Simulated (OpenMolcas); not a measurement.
# A workflow on N2O (nitrous oxide)

Aim: a single-point energy (HF/ANO-RCC-MB), then the energy (CASSCF(2,2)/ANO-RCC-VDZP), then an energy scan (CASPT2(2,2)/ANO-RCC-VDZP), then the energy along one coordinate (SC-NEVPT2(2,2)/ANO-RCC-VDZP), then the energy along one coordinate (MC-PDFT[tPBE](2,2)/ANO-RCC-VDZP) of N2O (nitrous oxide). 

The calculation is run with OpenMolcas 26.06.

### Step 1. The system as given

The species is N2O (3 atoms), meant as a singlet with charge 0. SMILES: `N#[N+][O-]`. The coordinates come from a PBE0-D4/def2-TZVP relaxation.

Bond lengths: N1–N2 1.118 Å, N2–O3 1.174 Å. Angles: N1–N2–O3 180.0°.

### Step 2. The energy at HF/ANO-RCC-MB (DKH2) (run 1)

The input, struct.xyz:

```xyz
3

N     -0.511700     1.001300    -0.167900
N     -0.008400     0.016500    -0.002800
O      0.520100    -1.017800     0.170700
```

The input, step1.input:

```
* N2O Hartree-Fock

&GATEWAY
  Coord = struct.xyz
  Basis = ANO-RCC-MB
  Group = NoSym

&SEWARD

&SCF
  PrOrbitals = 0

&LOCALISATION
  Occupied
  Freeze
  Pipek-Mezey

&LOCALISATION
  FileOrb = $Project.LocOrb
  Virtual
  Pipek-Mezey
```

Started as:

```console
$ export MOLCAS_MEM=1860
$ pymolcas step1.input > step1.log
```

The log of the run, shortened:

```text
--- Start Module: gateway ---
[...]
--- Stop Module: gateway /rc=_RC_ALL_IS_WELL_ ---
[...]
      Basis functions           15
[...]
       Convergence after  11 Iterations
[...]
::    Total SCF energy                               -183.5104558605
[...]
      Total spin, S                                     0.0000000000
[...]
      Total electronic charge=   22.000000
      Total            charge=   -0.000000
[...]
      Dipole Moment (debye):
      Origin of the operator (angstrom)=    0.0235   -0.0461    0.0077
                   X= -5.2554E-01               Y=  1.0285E+00               Z= -1.7255E-01           Total=  1.1678E+00
      Quadrupole Moment (debye*angstrom):
[...]
--- Start Module: localisation ---
[...]
--- Stop Module: localisation /rc=_RC_ALL_IS_WELL_ ---
--- Start Module: localisation ---
[...]
--- Stop Module: localisation /rc=_RC_ALL_IS_WELL_ ---
[...]
```

Wall time 1.8 s (1 thread of Arm Neoverse V2, shared host); peak memory 0.41 GiB.

### Step 3. The energy at CASSCF(2,2)/ANO-RCC-VDZP (DKH2) (run 2)

struct.xyz is that of step 2.

The input, step2.input:

```
>>> EXPORT MOLCAS_PRINT=2
&GATEWAY
Coord
struct.xyz
Basis
ANO-RCC-MB
Group
NoSym
&SEWARD
&RASSCF
FileOrb
$CurrDir/step1.LocOrb
Alter
2
1 8 11
1 12 15
Spin
1
Nactel
2 0 0
Inactive
10
Ras2
2
OrbListing
Nothing
>>> COPY $Project.RunFile RUNFIL1
>>> COPY $Project.RasOrb INPORB
&GATEWAY
Coord
struct.xyz
Basis
ANO-RCC-VDZP
Group
NoSym
&SEWARD
>>> COPY $Project.RunFile RUNFIL2
&EXPBAS
&RASSCF
FileOrb
$Project.ExpOrb
Spin
1
Nactel
2 0 0
Inactive
10
Ras2
2
OrbListing
Nothing
OrbAppear
Compact
```

Started as:

```console
$ export MOLCAS_MEM=1860
$ pymolcas step2.input > step2.log
```

The log of the run, shortened:

```text
--- Start Module: gateway ---
[...]
      Basis functions           15
[...]
      Number of active orbitals                  2
[...]
      Spin quantum number                      0.0
[...]
      Active orbitals                            2
[...]
      Number of CSFs                             3
[...]
      Number of root(s) required                 1
[...]
      Convergence after 32 iterations
[...]
      printout of CI-coefficients larger than  0.05 for root  1
      energy=    -183.550019
      conf/sym  11     Coeff  Weight
             1  20   0.97422 0.94911
             3  02  -0.22559 0.05089
      Natural orbitals and occupation numbers for root  1
      sym 1:   1.898221   0.101779
      ************************************************************************************************************************
      *                                                    Final results                                                     *
[...]
::    RASSCF root number  1 Total energy:   -183.55001866
[...]
      Basis functions           42
[...]
      Convergence after 23 iterations
[...]
::    RASSCF root number  1 Total energy:   -183.88962031
[...]
      Total electronic charge=   22.000000
      Total            charge=   -0.000000
[...]
```

It took 5.1 s on 1 thread of Arm Neoverse V2, shared host; peak memory 0.41 GiB.

### Step 4. An energy scan at CASPT2(2,2)/ANO-RCC-VDZP (DKH2, ipea shift 0.25 Eh, pt2 variant SS) (run 3)

The input, step3.inp:

```
>>> COPY $CurrDir/step2.RasOrb $Project.RasOrb
>>> ForEach K in (1, 2, 3, 4, 5, 6, 7, 8, 9)
&gateway
coord = $CurrDir/point$K.xyz
basis = ANO-RCC-VDZP
group = NoSym
&seward
&rasscf
fileorb = $Project.RasOrb
spin = 1
nactel = 2 0 0
inactive = 10
ras2 = 2
orblisting = Nothing
orbappear = Compact
&caspt2
imaginary = 0.2
frozen = 3
>>> EndDo
```

Started as:

```console
$ export MOLCAS_MEM=1860
$ pymolcas step3.inp > step3.log
```

The log of the run:

```text
--- Start Module: gateway ---

                                              &GATEWAY

                       available to each process: 1.9 GB of memory, 1 thread

++    Symmetry information:
      ---------------------

                    Character Table for C1

                             E
                    a        1  x, y, xy, Rz, z, xz, Ry, yz, Rx, I
--

++    Basis set information:
      ----------------------

      Basis set label: N.ANO-RCC...3S2P1D.

      Electronic valence basis set:
      ------------------
      Associated Effective Charge   7.000000 au
      Associated Actual Charge      7.000000 au
      Nuclear Model: Point charge

      Shell  nPrim  nBasis  Cartesian Spherical Contaminant
         s      14       3        X
         p       9       2        X
         d       4       1                 X

      Basis set label: O.ANO-RCC...3S2P1D.

      Electronic valence basis set:
      ------------------
      Associated Effective Charge   8.000000 au
      Associated Actual Charge      8.000000 au
      Nuclear Model: Point charge

      Shell  nPrim  nBasis  Cartesian Spherical Contaminant
         s      14       3        X
         p       9       2        X
         d       4       1                 X
--

++    Molecular structure info:
      -------------------------

                    ************************************************
                    **** Cartesian Coordinates / bohr, angstrom ****
                    ************************************************

     Center  Label                x              y              z                     x              y              z
        1      N1              -0.871530       1.705431      -0.285976             -0.461194       0.902475      -0.151332
        2      N2              -0.015874       0.031180      -0.005291             -0.008400       0.016500      -0.002800
        3      O3               0.982847      -1.923363       0.322576              0.520100      -1.017800       0.170700

                    ***************************************
                    *    InterNuclear Distances / bohr    *
                    ***************************************

               1 N1            2 N2            3 O3
    1 N1       0.000000
    2 N2       1.901064        0.000000
    3 O3       4.120339        2.219275        0.000000

                    *******************************************
                    *    InterNuclear Distances / angstrom    *
                    *******************************************

               1 N1            2 N2            3 O3
    1 N1       0.000000
    2 N2       1.006000        0.000000
    3 O3       2.180390        1.174390        0.000000

                    **************************************
                    *    Valence Bond Angles / degree    *
                    **************************************
                          Atom centers                 Phi
                      1 N1       2 N2       3 O3       179.99
--

            Nuclear Potential Energy             64.59961792 au

--- Stop Module: gateway /rc=_RC_ALL_IS_WELL_ ---

--- Start Module: seward ---

                                              &SEWARD

                       available to each process: 1.9 GB of memory, 1 thread

               SEWARD will generate:
                  Multipole Moment integrals up to order  2
                  Kinetic Energy integrals
                  Nuclear Attraction integrals (point charge)
                  One-Electron Hamiltonian integrals
                  Velocity integrals
                  Relativistic Douglas-Kroll-Hess integrals:
                    - Parametrization         : EXP
                    - DKH order of Hamiltonian: 2
                    - DKH order of Properties : 0
                         - multipole moment operators
                         - electric potential operators
                         - contact operators
                  Orbital angular momentum around (  0.0749  -0.1465   0.0246 )
                  Velocity quadrupole around (  0.0749  -0.1465   0.0246 )
                  Atomic mean-field integrals
                  Two-Electron Repulsion integrals

                   Integrals are discarded if absolute value <: 1.00E-14
                   Integral cutoff threshold is set to       <: 1.00E-16

            Nuclear Potential Energy             64.59961792 au

      Basis set specifications :
      Symmetry species         a
      Basis functions           42

--- Stop Module: seward /rc=_RC_ALL_IS_WELL_ ---
--- Module seward spent 1 second ---

--- Start Module: rasscf ---

                                              &RASSCF

                       available to each process: 1.9 GB of memory, 1 thread

      Header of the ONEINT file:
      --------------------------

      OrdInt status: non-squared

      Cartesian coordinates in angstrom:
      -----------------------------------------------------
      No.  Label        X            Y            Z
      -----------------------------------------------------
       1   N1        -0.46119400   0.90247500  -0.15133200
       2   N2        -0.00840000   0.01650000  -0.00280000
       3   O3         0.52010000  -1.01780000   0.17070000
      -----------------------------------------------------
      Nuclear repulsion energy =   64.59961792

++    Wave function specifications:
      -----------------------------

[... 74 lines left out ...]
      Convergence after 18 iterations
[... 12 lines left out ...]
      conf/sym  11     Coeff  Weight
[... 14 lines left out ...]
      RASSCF energy for state  1                   -183.86415109
[... 42 lines left out ...]
      Dipole Moment (debye):
[... 102 lines left out ...]
      Imaginary shift                            0.20
[... 50 lines left out ...]
      Total energy:            -184.3275421290
[... 244 lines left out ...]
                                         RASSCF iterations: Energy and convergence statistics
[... 21 lines left out ...]
      energy=    -183.889647
[... 11 lines left out ...]
++    Final optimization conditions:
[... 17 lines left out ...]
      Von Neumann Entropy (Root   1) =  0.20987
[... 89 lines left out ...]
 ###    WARNING: User changed nr of frozen orbitals.                         ###
[... 87 lines left out ...]
      Reference energy:        -183.8896474597
[... 179 lines left out ...]
      Nuclear repulsion energy =   58.63943328
[... 89 lines left out ...]
      printout of CI-coefficients larger than  0.05 for root  1
[... 9 lines left out ...]
      *                                                    Final results                                                     *
[... 19 lines left out ...]
::    RASSCF root number  1 Total energy:   -183.85349234
[... 78 lines left out ...]
      Spin density orbitals for root   1 are written to the SPDORB.1 file
[... 97 lines left out ...]
  FINAL CASPT2 RESULT:
[... 30 lines left out ...]
::    CASPT2 Root  1     Total energy:   -184.37327323
[... 237 lines left out ...]
      Note: transformation to natural orbitals
[... 8 lines left out ...]
      Natural orbitals and occupation numbers for root  1
[... 20 lines left out ...]
      Final state energy(ies):
[... 81 lines left out ...]
      Natural orbitals for root   1 are written to the RASORB.1 file
[... 72 lines left out ...]
 Compute H0 matrices for state    1
[... 32 lines left out ...]
      Reference weight:           0.82806
[... 246 lines left out ...]
      Convergence after 19 iterations
[... 12 lines left out ...]
      conf/sym  11     Coeff  Weight
[... 14 lines left out ...]
      RASSCF energy for state  1                   -183.69269647
[... 42 lines left out ...]
      Dipole Moment (debye):
[... 102 lines left out ...]
      Imaginary shift                            0.20
[... 48 lines left out ...]
      Total energy:            -184.1967862966
[... 238 lines left out ...]
                                         RASSCF iterations: Energy and convergence statistics
[... 21 lines left out ...]
      energy=    -183.664469
[... 11 lines left out ...]
++    Final optimization conditions:
[... 17 lines left out ...]
      Von Neumann Entropy (Root   1) =  0.87872
[... 89 lines left out ...]
 ###    WARNING: User changed nr of frozen orbitals.                         ###
[... 86 lines left out ...]
      Reference energy:        -183.6644688185
[... 173 lines left out ...]
      Nuclear repulsion energy =   45.51923794
[... 89 lines left out ...]
      printout of CI-coefficients larger than  0.05 for root  1
[... 9 lines left out ...]
      *                                                    Final results                                                     *
[... 19 lines left out ...]
::    RASSCF root number  1 Total energy:   -183.65877034
[... 78 lines left out ...]
      Spin density orbitals for root   1 are written to the SPDORB.1 file
[... 94 lines left out ...]
  FINAL CASPT2 RESULT:
[... 30 lines left out ...]
::    CASPT2 Root  1     Total energy:   -184.10857149
[... 231 lines left out ...]
      Note: transformation to natural orbitals
[... 8 lines left out ...]
      Natural orbitals and occupation numbers for root  1
[... 20 lines left out ...]
      Final state energy(ies):
[... 80 lines left out ...]
      Natural orbitals for root   1 are written to the RASORB.1 file
[... 71 lines left out ...]
 Compute H0 matrices for state    1
[... 31 lines left out ...]
      Reference weight:           0.86804
[... 246 lines left out ...]
      Convergence after  8 iterations
[... 12 lines left out ...]
      conf/sym  11     Coeff  Weight
[... 14 lines left out ...]
      RASSCF energy for state  1                   -183.65689345
[... 42 lines left out ...]
      Dipole Moment (debye):
[... 11 lines left out ...]
      LoProp population analysis for root number:  1
      -----------------------------------------------

++    LoProp analysis:
      ----------------

++    Static properties:
      ------------------

      LoProp Charges per center

                   N1       N2       O3
      Nuclear      7.0000   7.0000   8.0000
      Electronic  -7.0009  -6.8309  -8.1682

      Total       -0.0009   0.1691  -0.1682
--

      Natural Bond Order analysis for root number:  1

++    Natural Bond Order analysis
      ---------------------------
      Based on LoProp computed density
      -------------------------------------------------------------------------------------
      Atom A       Atom B       Bond Order
      -------------------------------------------------------------------------------------
      NBO located      1.000 non-bonded electrons on atom N1
      NBO located      1.000 non-bonded electrons on atom N1
      NBO located      0.997 non-bonded electrons on atom N2
      NBO located      0.998 non-bonded electrons on atom O3
      The remaining    7.380 electrons are to be considered as diffuse
--

--

      Average orbitals are written to the RASORB file
      Natural orbitals for root   1 are written to the RASORB.1 file
      Spin density orbitals for root   1 are written to the SPDORB.1 file

--- Stop Module: rasscf /rc=_RC_ALL_IS_WELL_ ---

--- Start Module: caspt2 ---

                                              &CASPT2

                       available to each process: 1.9 GB of memory, 1 thread

 ###############################################################################
 ###    WARNING: User changed nr of frozen orbitals.                         ###
 ###############################################################################

++    Wave function specifications:
      -----------------------------

      Number of closed shell electrons          14
      Number of electrons in active shells       2
      Max number of holes in RAS1 space          0
      Max number of electrons in RAS3 space      0
      Number of inactive orbitals                7
      Number of active orbitals                  2
      Number of secondary orbitals              30
      Spin quantum number                      0.0
      State symmetry                             1
      Number of CSFs                             3
      Number of CASSCF root(s) available         1
      CASPT2 state passed to geometry opt.       1
      A file JOBMIX will be created
      This is a CASSCF or RASSCF reference function
--

++    Orbital specifications:
      -----------------------

      Symmetry species                           1
                                                 a
      Frozen orbitals                            3
      Inactive orbitals                          7
      Active orbitals                            2
      Secondary orbitals                        30
      Deleted orbitals                           0
      Number of basis functions                 42
--

++    CASPT2 specifications:
      ----------------------

      Type of calculation                        SS-CASPT2
      Fock operator                              state-specific
      IPEA shift                                 0.25
      Real shift                                 0.00
      Imaginary shift                            0.20
      The input orbitals will be transformed to quasi-canonical
--

--------------------------------------------------------------------------------
 Estimated memory requirements:
  POLY3 :                   250070
  RHS:                      266065
  SIGMA :                   276040
  PRPCTL:                        0
 Available workspace:    232490058

++ CASPT2 computation for group   1

********************************************************************************
 Multi-State initialization phase begins for group   1
--------------------------------------------------------------------------------
********************************************************************************
 Compute H0 matrices for state    1
--------------------------------------------------------------------------------
--------------------------------------------------------------------------------
 H0 matrices have been computed.

********************************************************************************
  CASPT2 EQUATION SOLUTION
--------------------------------------------------------------------------------

  Total nr of CASPT2 parameters:
   Before reduction:       41606
   After  reduction:       39102

 Variance of |WF0>:       1.5172061358

 The contributions to the second order correlation energy in atomic units.
-----------------------------------------------------------------------------------------------------------------------------
  IT.      VJTU        VJTI        ATVX        AIVX        VJAI        BVAT        BJAT        BJAI        TOTAL       RNORM
-----------------------------------------------------------------------------------------------------------------------------
   1     0.000000   -0.000010    0.000000   -0.020278   -0.055702   -0.000007   -0.069024   -0.292773   -0.437794    0.001182
   2     0.000000   -0.000010    0.000000   -0.020334   -0.055732   -0.000007   -0.069060   -0.292774   -0.437918    0.000096
   3     0.000000   -0.000010    0.000000   -0.020336   -0.055735   -0.000007   -0.069061   -0.292776   -0.437924    0.000009
-----------------------------------------------------------------------------------------------------------------------------

  FINAL CASPT2 RESULT:

      Reference energy:        -183.6568934504
      E2 (Non-variational):      -0.4379232077
      Shift correction:          -0.0024884093
      E2 (Variational):          -0.4404116170
      Total energy:            -184.0973050674
      Residual norm:              0.0000005666
      Reference weight:           0.86899

      Contributions to the CASPT2 correlation energy
      Active & Virtual Only:         -0.0000072199
      One Inactive Excited:          -0.0893961635
      Two Inactive Excited:          -0.3485198243

++ Denominators, etc.
--------------------------------------------------------------------------------------------------------------
 Report on small energy denominators, large coefficients, and large energy contributions.
CASE  SYMM ACTIVE-MIX  NON-ACTIVE INDICES          DENOMINATOR     RHS VALUE       COEFFICIENT     CONTRIBUTION
ATVX     1  Mu1.0001  Se1.013                       0.26380505     -0.00000000     -0.00000011      0.00000000
AIVX     1  Mu1.0003  In1.007 Se1.016               1.40637223      0.06172263     -0.04309328     -0.00265983
AIVX     1  Mu1.0003  In1.007 Se1.029               2.52819824      0.07010999     -0.02763725     -0.00193765
[... 33 lines of this table left out ...]
BJAIM    1  Se1.014 In1.008 Se1.022 In1.009         2.25587008      0.13172456     -0.05793652     -0.00763166
--

   (Skipping property calculation,
    use PROP keyword to activate)
--

  Total CASPT2 energies:
::    CASPT2 Root  1     Total energy:   -184.09730507

  A NEW JOBIPH FILE NAMED 'JOBMIX' IS PREPARED.
********************************************************************************
--- Stop Module: caspt2 /rc=_RC_ALL_IS_WELL_ ---

>>> END FOREACH

.##################.
.# Happy landing! #.
.##################.

    Timing: Wall=29.99 User=25.18 System=4.65
```

Wall time 31 s (1 thread of Arm Neoverse V2, shared host); peak memory 0.38 GiB.

The scan, from its lowest point:

| N2–N1 (Å) | energy (kJ/mol) |
| --- | --- |
| 1.006 | 142.8 |
| 1.118 | 0.0 |
| 1.230 | 22.8 |
| 1.398 | 191.2 |
| 1.621 | 486.1 |
| 1.901 | 660.8 |
| 2.236 | 717.7 |
| 2.684 | 738.1 |
| 3.355 | 747.3 |

(Part 1 of 3 ends here.)
